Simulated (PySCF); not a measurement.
CF₃⁺ + 3 HCl → CCl₃⁺ + 3 HF

Level: PBE0 in the def2-TZVP basis family, all electrons, no relativity, computed in PySCF with density fitting; open shells unrestricted.

| species | state and structure | ZPE (kJ/mol) | H(298 K) − H(0) (kJ/mol) | S° (J/(mol K)) |
| --- | --- | --- | --- | --- |
| CF₃⁺ | singlet, D3h, C–F 1.230 Å (×3) | 38.8 | 11.1 | 250.1 |
| HCl | singlet, C∞v, H–Cl 1.279 Å | 17.9 | 8.7 | 186.6 |
| CCl₃⁺ | singlet, D3h, C–Cl 1.641 Å (×3) | 23.2 | 13.2 | 282.9 |
| HF | singlet, C∞v, H–F 0.920 Å | 24.9 | 8.7 | 173.6 |

**Question.** Is the gas-phase reaction uphill or downhill in electronic energy at this level, and by how much?

**Answer.** At PBE0/def2-TZVP, ΔE = -71.4 kJ/mol, downhill. 

**Question.** Add zero-point, thermal and entropy terms for 298.15 K and 1 bar.

**Answer.** ΔZPE = 5.4 and Δ[H(298) − H(0)] = 2.1 kJ/mol give ΔH° = -63.9 kJ/mol. ΔS° = -6.2 J/(mol K), so ΔG° = -63.9 − 298.15 × (-0.0062) = -62 kJ/mol and log₁₀K = 10.9.

The structures come from searches over a few start shapes, so lower isomers are not excluded.

Cost: 4 timed runs behind this (inputs of 2 to 4 atoms) took 1.6 to 20 s of wall time each, on 1 to 4 threads of Arm Neoverse V1 or Intel Xeon Platinum 8375C (Ice Lake), where recorded. Some hosts were shared, so the times are rough.
